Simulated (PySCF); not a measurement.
# AlH2Cl (SMILES [H][Al]([H])[Cl]): CCSDT/STO-3G

What is the energy change on altering one bond length of AlH2Cl at CCSDT/STO-3G? 

The calculation is run with PySCF 2.14.0.

7 further runs of the same task are left out: 7 set aside as unsound or not needed.

**1. Starting point**

AlH2Cl: 4 atoms, total charge 0, spin state singlet. As SMILES, `[H][Al]([H])[Cl]`. The shape comes from GFN2-xTB, which is rough for such elements, and wasn't checked as a minimum.

Bond lengths: Al1–Cl4 2.014 Å, Al1–H2 1.538 Å, Al1–H3 1.538 Å. Angles: H2–Al1–Cl4 121.9°, H3–Al1–Cl4 121.9°, H2–Al1–H3 116.1°.

**2. The energy at CCSDT/STO-3G**

run.py reads:

```python
from pyscf import gto, scf, cc

mol = gto.M(
    atom='''
Al       0.049780       0.082930      -0.002200
H        1.587020       0.109500       0.013310
H       -0.651090       1.451440      -0.019500
Cl      -0.985710      -1.643880       0.008400
''',
    spin=0,
    max_memory=1860,
    basis='sto-3g',
    verbose=3,
)

calc0 = scf.RHF(mol)
calc0.conv_tol = 1e-10
calc0.kernel()
if not calc0.converged:
    calc0 = calc0.newton().run(calc0.mo_coeff, calc0.mo_occ)

mycc = cc.CCSDT(calc0, frozen=10)
mycc.kernel()
e_final = mycc.e_tot
print('Final energy', e_final)
```

Started as:

```sh
$ OMP_NUM_THREADS=1 python run.py
```

The log of the run:

```text
converged SCF energy = -694.830607383862
_make_eris_incore_RCCSDT

WARN: A large `blksize` is being used, which may cause large memory consumption
      for storing contraction intermediates. If memory is sufficient, consider using
      `pyscf.cc.rccsdt_highm.RCCSDT` instead.

WARN: A large `blksize_oovv` is being used, which may cause large memory consumption
      for storing contraction intermediates. If memory is sufficient, consider using
      `pyscf.cc.rccsdt_highm.RCCSDT` instead.

WARN: A large `blksize_oooo` is being used, which may cause large memory consumption
      for storing contraction intermediates. If memory is sufficient, consider using
      `pyscf.cc.rccsdt_highm.RCCSDT` instead.

RCCSDT converged
E(RCCSDT) = -694.8773845171449   E_corr = -0.04677713328295891
E_corr(same-spin) = -0.00244293730061842
E_corr(oppo-spin) = -0.0443341959823405
Final energy -694.877384517145
```

It took 1.2 s on 1 thread of Arm Neoverse N1, shared host; peak memory 0.1 GiB.

**3. The distorted shape, same level**

job.py reads:

```python
from pyscf import gto, scf, cc

mol = gto.M(
    atom='''
Al    -3.391875     0.096463    -0.039329
H      2.999033     0.206925     0.025152
H     -4.716327     2.682572    -0.072021
Cl    -5.348668    -3.166735    -0.019298
''',
    verbose=4,
    max_memory=1860,
    unit='bohr',
    basis='sto-3g',
)

mf = scf.RHF(mol)
mf.conv_tol = 1e-10
mf.kernel()
if not mf.converged:
    mf = mf.newton().run(mf.mo_coeff, mf.mo_occ)

mycc = cc.CCSDT(mf, frozen=10)
mycc.kernel()
energy = mycc.e_tot
print('E(%s) = %.9f' % ('CCSDT', energy))
```

Started as:

```sh
$ OMP_NUM_THREADS=1 python job.py
```

The log of the run:

```text
PySCF version 2.14.0

[INPUT] num. atoms = 4
[INPUT] num. electrons = 32
[INPUT] charge = 0
[INPUT] spin (= nelec alpha-beta = 2S) = 0
[INPUT] symmetry False subgroup None
[INPUT] Mole.unit = bohr
[INPUT] Symbol           X                Y                Z      unit          X                Y                Z       unit  Magmom
[INPUT]  1 Al    -1.794902952289   0.051046021297  -0.020812010528 AA   -3.391875000000   0.096463000000  -0.039329000000 Bohr   0.0
[INPUT]  2 H      1.587019918397   0.109499994370   0.013309865209 AA    2.999033000000   0.206925000000   0.025152000000 Bohr   0.0
[INPUT]  3 H     -2.495772767647   1.419555969052  -0.038111871908 AA   -4.716327000000   2.682572000000  -0.072021000000 Bohr   0.0
[INPUT]  4 Cl    -2.830393214377  -1.675763995023  -0.010212061816 AA   -5.348668000000  -3.166735000000  -0.019298000000 Bohr   0.0

nuclear repulsion = 69.4902697030547
number of shells = 12
number of NR pGTOs = 60
number of NR cGTOs = 20
basis = sto-3g
ecp = {}

******** <class 'pyscf.scf.hf.RHF'> ********
method = RHF
initial guess = minao
damping factor = 0
level_shift factor = 0
DIIS = <class 'pyscf.scf.diis.CDIIS'>
diis_start_cycle = 1
diis_space = 8
diis_damp = 0
SCF conv_tol = 1e-10
SCF conv_tol_grad = None
SCF max_cycles = 50
direct_scf = True
direct_scf_tol = 1e-13
Set gradient conv threshold to 1e-05
Initial guess from minao.
init E= -693.947146437745
  HOMO = -0.157950309900211  LUMO = -0.0203544481287541  gap/eV = 3.74417
cycle= 1 E= -694.352181714697  delta_E= -0.405  |g|= 0.305  |ddm|= 2.13
  HOMO = -0.0556857092722967  LUMO = 0.104018705570669  gap/eV = 4.34578
cycle= 2 E= -694.231587667575  delta_E= 0.121  |g|= 0.396  |ddm|= 3.05
  HOMO = -0.0959220105391589  LUMO = 0.0481368560948167  gap/eV = 3.92004
cycle= 3 E= -694.489306423255  delta_E= -0.258  |g|= 0.0979  |ddm|= 2.27
  HOMO = -0.113635529560874  LUMO = 0.0835741041628125  gap/eV = 5.36635
cycle= 4 E= -694.498579693585  delta_E= -0.00927  |g|= 0.0391  |ddm|= 0.242
  HOMO = -0.124396037906487  LUMO = 0.0960102668979931  gap/eV = 5.99756
cycle= 5 E= -694.500023794717  delta_E= -0.00144  |g|= 0.00729  |ddm|= 0.111
  HOMO = -0.121533270999049  LUMO = 0.0955988663329856  gap/eV = 5.90847
cycle= 6 E= -694.50006946985  delta_E= -4.57e-05  |g|= 0.00172  |ddm|= 0.0182
  HOMO = -0.121799581492815  LUMO = 0.0962930419826978  gap/eV = 5.93460
cycle= 7 E= -694.50007231904  delta_E= -2.85e-06  |g|= 4.18e-05  |ddm|= 0.00606
  HOMO = -0.121837736537309  LUMO = 0.0963157870984862  gap/eV = 5.93626
cycle= 8 E= -694.500072320439  delta_E= -1.4e-09  |g|= 1.26e-05  |ddm|= 0.000107
  HOMO = -0.121829010475271  LUMO = 0.0963058233816022  gap/eV = 5.93575
cycle= 9 E= -694.500072320606  delta_E= -1.67e-10  |g|= 2.02e-06  |ddm|= 5.5e-05
  HOMO = -0.121830401897761  LUMO = 0.0963071341495041  gap/eV = 5.93582
cycle= 10 E= -694.50007232061  delta_E= -3.87e-12  |g|= 5.33e-07  |ddm|= 6.63e-06
  HOMO = -0.121830208395493  LUMO = 0.0963072277963067  gap/eV = 5.93582
Extra cycle  E= -694.500072320611  delta_E= -6.82e-13  |g|= 5.53e-07  |ddm|= 3.71e-06
converged SCF energy = -694.500072320611

******** <class 'pyscf.cc.rccsdt.RCCSDT'> ********
RCCSDT nocc = 6, nmo = 10
Allocating only the i<=j<=k part of the T3 amplitude in memory
frozen orbitals 10
max_cycle = 50
conv_tol = 1e-07
conv_tol_normt = 1e-06
diis with the T3 amplitude
diis_space = 6
diis_start_cycle = 0
diis_start_energy_diff = 1e+09
einsum_backend: numpy
_make_eris_incore_RCCSDT
blksize  6    blksize_oovv  4    blksize_oooo  4    blksize_vvvv  1

WARN: A large `blksize` is being used, which may cause large memory consumption
      for storing contraction intermediates. If memory is sufficient, consider using
      `pyscf.cc.rccsdt_highm.RCCSDT` instead.

WARN: A large `blksize_oovv` is being used, which may cause large memory consumption
      for storing contraction intermediates. If memory is sufficient, consider using
      `pyscf.cc.rccsdt_highm.RCCSDT` instead.

WARN: A large `blksize_oooo` is being used, which may cause large memory consumption
      for storing contraction intermediates. If memory is sufficient, consider using
      `pyscf.cc.rccsdt_highm.RCCSDT` instead.

Approximate memory usage estimate
    T3 memory                28.0 KB
    R3 memory                28.0 KB
    Symmetrized T3 memory    21.0 KB
    ERIs memory              78.1 KB
    T1-ERIs memory           78.1 KB
    Intermediates memory     78.1 KB
    Block workspace          80.0 KB
    T3 einsum buffer         80.0 KB
Total estimated memory        471 KB
Init t2, MP2 energy = -694.620429820699  E_corr(MP2) -0.120357500088
Init E_corr(RCCSDT) = -0.120357500087809
cycle =  1  E_corr(RCCSDT) = -0.149133469276  dE = -2.877596918838e-02  norm(d tamps) = 3.03313932e-01
cycle =  2  E_corr(RCCSDT) = -0.197714543233  dE = -4.858107395722e-02  norm(d tamps) = 2.20896683e-01
cycle =  3  E_corr(RCCSDT) = -0.185247491136  dE =  1.246705209728e-02  norm(d tamps) = 1.89656406e-01
cycle =  4  E_corr(RCCSDT) = -0.196367192403  dE = -1.111970126687e-02  norm(d tamps) = 5.61989237e-02
cycle =  5  E_corr(RCCSDT) = -0.196126549950  dE =  2.406424527120e-04  norm(d tamps) = 6.33999329e-03
cycle =  6  E_corr(RCCSDT) = -0.196169149289  dE = -4.259933898776e-05  norm(d tamps) = 3.47787527e-03
cycle =  7  E_corr(RCCSDT) = -0.196536322549  dE = -3.671732599952e-04  norm(d tamps) = 1.77187177e-03
cycle =  8  E_corr(RCCSDT) = -0.196442297438  dE =  9.402511108433e-05  norm(d tamps) = 7.88401644e-04
cycle =  9  E_corr(RCCSDT) = -0.196439029305  dE =  3.268133416251e-06  norm(d tamps) = 2.87902074e-04
cycle = 10  E_corr(RCCSDT) = -0.196439620442  dE = -5.911375250411e-07  norm(d tamps) = 1.07379424e-04
cycle = 11  E_corr(RCCSDT) = -0.196441420098  dE = -1.799655999890e-06  norm(d tamps) = 6.81718643e-05
cycle = 12  E_corr(RCCSDT) = -0.196441950538  dE = -5.304395077066e-07  norm(d tamps) = 2.79877581e-05
cycle = 13  E_corr(RCCSDT) = -0.196441545009  dE =  4.055291767391e-07  norm(d tamps) = 8.83379027e-06
cycle = 14  E_corr(RCCSDT) = -0.196441763030  dE = -2.180216577552e-07  norm(d tamps) = 4.50735579e-06
cycle = 15  E_corr(RCCSDT) = -0.196441702613  dE =  6.041734992857e-08  norm(d tamps) = 1.53163642e-06
cycle = 16  E_corr(RCCSDT) = -0.196441684556  dE =  1.805678506717e-08  norm(d tamps) = 7.25531322e-07
RCCSDT converged
E(RCCSDT) = -694.696514005167   E_corr = -0.1964416845561452
E_corr(same-spin) = -0.0036787246430614
E_corr(oppo-spin) = -0.192762959913084
E(CCSDT) = -694.696514005
```

Run time: 1.3 s. Hardware: 1 thread of Arm Neoverse N1, shared host; peak memory 0.1 GiB.

**4. Results**

At CCSDT/STO-3G, 10 core orbitals frozen:

| quantity | value |
| --- | --- |
| first shape: total energy | -694.87738 Eh |
| first shape: dipole moment (Hartree–Fock density) | 2.31 D |
| first shape: HOMO energy (Hartree–Fock orbitals) | -9.39 eV |
| first shape: LUMO energy (Hartree–Fock orbitals) | 7.94 eV |
| first shape: HOMO–LUMO gap (Hartree–Fock orbitals) | 17.34 eV |
| first shape: correlation energy (10 core orbitals frozen) | -46.8 mEh |
| first shape: T1 diagnostic | 0.007 |
| distorted shape: total energy | -694.69651 Eh |
| distorted shape: dipole moment (Hartree–Fock density) | 2.60 D |
| distorted shape: HOMO energy (Hartree–Fock orbitals) | -3.32 eV |
| distorted shape: LUMO energy (Hartree–Fock orbitals) | 2.62 eV |
| distorted shape: HOMO–LUMO gap (Hartree–Fock orbitals) | 5.94 eV |
| distorted shape: correlation energy (10 core orbitals frozen) | -196.4 mEh |
| distorted shape: T1 diagnostic | 0.064 |
| energy change with the Al1–H2 bond stretched from 1.538 to 3.383 Å | 4.922 eV |

In words: With the Al1–H2 bond stretched from 1.538 to 3.383 Å the energy rises by 4.92 eV (113 kcal/mol). The first shape isn't relaxed at this level, so the change isn't measured from a minimum. The minimal basis adds a large error of its own. Mulliken charges (first shape) of the mean-field density run from -0.50 on Cl4 to +1.00 on Al1; they depend strongly on the basis. The T1 diagnostic (distorted shape) of 0.064 is above the customary mark for such species, so a single reference may not serve.
